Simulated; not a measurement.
# Group exchange: CH4O + C3H7NO → H3NO + C4H8O

Species: CH4O (methanol) `CO`, singlet; C3H7NO `CCC(N)=O`, singlet; H3NO (hydroxylamine) `NO`, singlet; C4H8O (2-butanone) `CCC(C)=O`, singlet. The partners trade CH3 for NH2: O–CH3 and C–NH2 bonds give way to O–NH2 and C–CH3.

Shapes, held fixed at every level: PBE0-D4/def2-TZVP. Flexible molecules stand in one conformer, not always the lowest. Programs: an electronic-structure code. Electronic energies: no zero-point or thermal term.

```
               level                    kind  ΔE (kJ/mol)  less CCSD(T)/CBS estimate core time (sum over the molecules)
       HF/def2-TZVPP            Hartree–Fock       +198.1                      +16.1                                  –
   PBE-D4/def2-TZVPP                     GGA       +181.0                       -1.0                               32 s
  wB97M-V/def2-TZVPP  range-separated hybrid       +183.3                       +1.3                            1.8 min
   B2PLYP/def2-TZVPP           double hybrid       +187.8                       +5.8                               53 s
      MP2/def2-TZVPP     perturbation theory       +190.8                       +8.8                                  –
  CCSD(T)/def2-TZVPP   coupled cluster or CI       +180.3                       -1.7                             27 min
CCSD(T)/CBS estimate   coupled cluster or CI       +182.0                        0.0                             35 min
```

The highest level, CCSD(T)/CBS estimate, gives ΔE = +182.0 kJ/mol; the levels span +180.3 to +198.1. The column of differences is taken from that level and isn't an error. No measured value is set beside it here. The CBS estimate extrapolates MP2 from def2-TZVPP and def2-QZVPP and adds CCSD(T) − MP2 in the triple-zeta set, cores frozen. Core time is wall time times threads, on shared x86 and Arm servers, and rough.

Time and hardware: 19 of the runs behind this (inputs of 5 to 13 atoms) took 0.66 s to 2.7 min of wall time each (median 4.8 s), on 2 to 4 threads of various AMD EPYC and Arm Neoverse processors (where recorded). Of these: PBE-D4/def2-TZVPP single point (4 runs), 0.66 to 2.2 s each; CCSD(T)/def2-TZVPP single point (4 runs), 2.4 s to 2.7 min each. Launch command of the longest: `dft run in.yaml --threads 4 --pin off --events-out ev --progress --plain --max-ram 10444MiB`. This isn't a like-for-like benchmark. Some hosts were shared, and the program was a development build.
